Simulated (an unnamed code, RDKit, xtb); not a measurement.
Molecule: trichloroborane, BCl3, charge 0, multiplicity 1. SMILES: ClB(Cl)Cl

Atoms: B1, Cl2, Cl3, Cl4. Bonds: B1-Cl2, B1-Cl3, B1-Cl4.

Optimised bond lengths (Å) and angles (degrees) at several levels: GFN-FF with xtb; UFF with RDKit; GFN1-xTB with xtb; GFN2-xTB with xtb; B3LYP-D3(BJ)/def2-TZVP with the unnamed code.

```json
[
 {"coordinate": "B1-Cl2", "GFN-FF": "1.784", "UFF": "1.843", "GFN1-xTB": "1.742", "GFN2-xTB": "1.724", "B3LYP-D3(BJ)/def2-TZVP": "1.745"},
 {"coordinate": "Cl2-B1-Cl3", "GFN-FF": "120.0", "UFF": "120.0", "GFN1-xTB": "120.0", "GFN2-xTB": "120.0", "B3LYP-D3(BJ)/def2-TZVP": "120.0"}
]
```
